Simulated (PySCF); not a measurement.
HLi, charge +1, doublet, at the geometry of the source list (a state made from the parent by changing its charge; the spin is typed, not shown lowest); HF/cc-pVTZ (PySCF).

The PySCF input:
```python
from pyscf import gto, scf

mol = gto.M(
    atom='''
Li    0.00000000    0.00000000    0.82000000
H     0.00000000    0.00000000   -0.82000000
''',
    basis='cc-pvtz',
    charge=1,
    spin=1,
    verbose=4,
    symmetry=True,
    symmetry_subgroup='C2v',
)

mf = scf.UHF(mol)
mf.kernel()
mf.analyze()
```

What the program printed (banner, timings and long lists left out):

```
PySCF version 2.14.0

[INPUT] verbose = 4
[INPUT] num. atoms = 2
[INPUT] num. electrons = 3
[INPUT] charge = 1
[INPUT] spin (= nelec alpha-beta = 2S) = 1
[INPUT] symmetry True subgroup C2v
[INPUT] Mole.unit = angstrom
[INPUT] Symbol           X                Y                Z      unit          X                Y                Z       unit  Magmom
[...]
nuclear repulsion = 0.968007093146342
point group symmetry = Coov, use subgroup C2v
symmetry origin: [0.         0.         0.77478771]
symmetry axis x: [1. 0. 0.]
symmetry axis y: [0. 1. 0.]
symmetry axis z: [0. 0. 1.]
num. orbitals of irrep A1 = 20
num. orbitals of irrep A2 = 4
num. orbitals of irrep B1 = 10
num. orbitals of irrep B2 = 10
number of shells = 15
number of NR pGTOs = 59
number of NR cGTOs = 44
basis = cc-pvtz
ecp = {}

******** <class 'pyscf.scf.uhf_symm.SymAdaptedUHF'> ********
method = SymAdaptedUHF
initial guess = minao
damping factor = 0
level_shift factor = 0
DIIS = <class 'pyscf.scf.diis.CDIIS'>
diis_start_cycle = 1
diis_space = 8
diis_damp = 0
SCF conv_tol = 1e-09
SCF conv_tol_grad = None
SCF max_cycles = 50
direct_scf = True
direct_scf_tol = 1e-13
number electrons alpha = 2  beta = 1
Freeze 0 electrons in irreps []
    3 free electrons in irreps A1 A2 B1 B2
Set gradient conv threshold to 3.16228e-05
init E= -7.75018170285346

cycle= 1 E= -7.69548620957033  delta_E= 0.0547  |g|= 0.132  |ddm|= 0.551
cycle= 2 E= -7.72734197039491  delta_E= -0.0319  |g|= 0.0481  |ddm|= 0.168
cycle= 3 E= -7.73174570750365  delta_E= -0.0044  |g|= 0.00382  |ddm|= 0.0905
cycle= 4 E= -7.73176498117733  delta_E= -1.93e-05  |g|= 0.000519  |ddm|= 0.00903
cycle= 5 E= -7.73176530834256  delta_E= -3.27e-07  |g|= 0.000107  |ddm|= 0.00125
cycle= 6 E= -7.7317653239937  delta_E= -1.57e-08  |g|= 1.26e-05  |ddm|= 0.000259
cycle= 7 E= -7.73176532423922  delta_E= -2.46e-10  |g|= 1.54e-06  |ddm|= 3.74e-05
Extra cycle  E= -7.73176532424204  delta_E= -2.81e-12  |g|= 5.36e-07  |ddm|= 4.07e-06
converged SCF energy = -7.73176532424204  <S^2> = 0.75000282  2S+1 = 2.0000028
**** SCF Summaries ****
Total Energy =                          -7.731765324242036
Nuclear Repulsion Energy =               0.968007093146342
One-electron Energy =                  -11.033235916207939
Two-electron Energy =                    2.333463498819561
Two-electron Coulomb Energy =            4.315698129781669
DFT Exchange-Correlation Energy =       -1.982234630962108
Wave-function symmetry = A1
alpha occupancy for each irrep:     A1   A2   B1   B2
                                     2    0    0    0
beta  occupancy for each irrep:     A1   A2   B1   B2
                                     1    0    0    0
**** MO energy ****
alpha MO #1 (A1 #1), energy= -2.77717422852406 occ= 1
alpha MO #2 (A1 #2), energy= -0.818023757368969 occ= 1
alpha MO #3 (A1 #3), energy= -0.171850827293111 occ= 0
alpha MO #4 (B1 #1), energy= -0.13253912611157 occ= 0
alpha MO #5 (B2 #1), energy= -0.13253912611157 occ= 0
alpha MO #6 (A1 #4), energy= -0.0794637830420646 occ= 0
alpha MO #7 (B1 #2), energy= -0.0398860916170937 occ= 0
alpha MO #8 (B2 #2), energy= -0.0398860916170937 occ= 0
alpha MO #9 (A1 #5), energy= -0.0336933611936772 occ= 0
alpha MO #10 (A1 #6), energy= -0.0142992880141994 occ= 0
alpha MO #11 (B1 #3), energy= 0.0218816730240129 occ= 0
alpha MO #12 (B2 #3), energy= 0.0218816730240129 occ= 0
alpha MO #13 (A1 #7), energy= 0.0370314542673622 occ= 0
alpha MO #14 (A2 #1), energy= 0.0370314542673642 occ= 0
alpha MO #15 (A1 #8), energy= 0.120385983571733 occ= 0
alpha MO #16 (A1 #9), energy= 0.1807570304886 occ= 0
alpha MO #17 (B1 #4), energy= 0.222295495614567 occ= 0
alpha MO #18 (B2 #4), energy= 0.222295495614567 occ= 0
alpha MO #19 (A1 #10), energy= 0.263273905356422 occ= 0
alpha MO #20 (B1 #5), energy= 0.43023136610524 occ= 0
alpha MO #21 (B2 #5), energy= 0.43023136610524 occ= 0
alpha MO #22 (A1 #11), energy= 0.488293168995648 occ= 0
alpha MO #23 (A2 #2), energy= 0.488293168995649 occ= 0
[...]
alpha MO #26 (A1 #12), energy= 0.509053166123068 occ= 0
alpha MO #27 (A2 #3), energy= 0.509053166123071 occ= 0
alpha MO #28 (B1 #7), energy= 0.516564617445327 occ= 0
alpha MO #29 (B2 #7), energy= 0.516564617445327 occ= 0
alpha MO #30 (A1 #13), energy= 0.576981704463666 occ= 0
alpha MO #31 (A1 #14), energy= 0.719021517499237 occ= 0
alpha MO #32 (B1 #8), energy= 0.94010130053803 occ= 0
alpha MO #33 (B2 #8), energy= 0.94010130053803 occ= 0
alpha MO #34 (A1 #15), energy= 1.09702137397835 occ= 0
alpha MO #35 (A1 #16), energy= 2.30750760909673 occ= 0
alpha MO #36 (A1 #17), energy= 2.60958557218211 occ= 0
alpha MO #37 (A1 #18), energy= 3.21216881832133 occ= 0
alpha MO #38 (A2 #4), energy= 3.21216881832131 occ= 0
alpha MO #39 (B1 #9), energy= 3.27560013052437 occ= 0
alpha MO #40 (B2 #9), energy= 3.27560013052437 occ= 0
alpha MO #41 (A1 #19), energy= 3.33308140653234 occ= 0
alpha MO #42 (B1 #10), energy= 3.86443625391507 occ= 0
alpha MO #43 (B2 #10), energy= 3.86443625391507 occ= 0
alpha MO #44 (A1 #20), energy= 4.10143098564751 occ= 0
beta  MO #1 (A1 #1), energy= -2.77111057729512 occ= 1
beta  MO #2 (A1 #2), energy= -0.236157514257532 occ= 0
beta  MO #3 (A1 #3), energy= -0.157384085166766 occ= 0
beta  MO #4 (B1 #1), energy= -0.125188518885465 occ= 0
beta  MO #5 (B2 #1), energy= -0.125188518885465 occ= 0
beta  MO #6 (A1 #4), energy= -0.060162644482407 occ= 0
beta  MO #7 (B1 #2), energy= -0.0361101336279598 occ= 0
beta  MO #8 (B2 #2), energy= -0.0361101336279599 occ= 0
beta  MO #9 (A1 #5), energy= -0.032260032053113 occ= 0
beta  MO #10 (A1 #6), energy= 0.00655495572079712 occ= 0
beta  MO #11 (B1 #3), energy= 0.0331117750240999 occ= 0
beta  MO #12 (B2 #3), energy= 0.0331117750240988 occ= 0
beta  MO #13 (A1 #7), energy= 0.038235539634238 occ= 0
beta  MO #14 (A2 #1), energy= 0.0382355396342391 occ= 0
beta  MO #15 (A1 #8), energy= 0.133842927064458 occ= 0
beta  MO #16 (A1 #9), energy= 0.217467915945989 occ= 0
beta  MO #17 (B1 #4), energy= 0.225941491739834 occ= 0
beta  MO #18 (B2 #4), energy= 0.225941491739833 occ= 0
beta  MO #19 (A1 #10), energy= 0.333536222828283 occ= 0
beta  MO #20 (B1 #5), energy= 0.473907862382256 occ= 0
beta  MO #21 (B2 #5), energy= 0.473907862382256 occ= 0
beta  MO #22 (A1 #11), energy= 0.491151622126535 occ= 0
beta  MO #23 (A2 #2), energy= 0.491151622126537 occ= 0
beta  MO #24 (B1 #6), energy= 0.502185721250891 occ= 0
beta  MO #25 (B2 #6), energy= 0.502185721250891 occ= 0
beta  MO #26 (A1 #12), energy= 0.514681381447968 occ= 0
beta  MO #27 (A2 #3), energy= 0.514681381447968 occ= 0
beta  MO #28 (B1 #7), energy= 0.517659815895086 occ= 0
beta  MO #29 (B2 #7), energy= 0.517659815895085 occ= 0
beta  MO #30 (A1 #13), energy= 0.589591008310693 occ= 0
beta  MO #31 (A1 #14), energy= 0.763378640186883 occ= 0
beta  MO #32 (B1 #8), energy= 0.988395747224203 occ= 0
beta  MO #33 (B2 #8), energy= 0.988395747224204 occ= 0
beta  MO #34 (A1 #15), energy= 1.14845101057294 occ= 0
beta  MO #35 (A1 #16), energy= 2.34395219743637 occ= 0
beta  MO #36 (A1 #17), energy= 2.70439414837449 occ= 0
beta  MO #37 (A1 #18), energy= 3.26733185632258 occ= 0
beta  MO #38 (A2 #4), energy= 3.26733185632257 occ= 0
beta  MO #39 (B1 #9), energy= 3.33936114990741 occ= 0
beta  MO #40 (B2 #9), energy= 3.33936114990741 occ= 0
beta  MO #41 (A1 #19), energy= 3.39763046461658 occ= 0
beta  MO #42 (B1 #10), energy= 3.93923547096003 occ= 0
beta  MO #43 (B2 #10), energy= 3.93923547096002 occ= 0
beta  MO #44 (A1 #20), energy= 4.16939687208075 occ= 0
 ** Mulliken pop alpha/beta on meta-lowdin orthogonal AOs **
 ** Mulliken pop       alpha | beta **
In total             2.00000 | 1.00000
 ** Mulliken atomic charges   ( Nelec_alpha | Nelec_beta ) **
charge of  0Li =      0.93358  (     1.06643      0.99999 )
charge of  1H =      0.06642  (     0.93357      0.00001 )

WARN: System has nonzero charge 1; the dipole moment is origin-dependent.
Location of origin: [0. 0. 0.]

Dipole moment(X, Y, Z, Debye):  0.00000,  0.00000,  3.39700
```
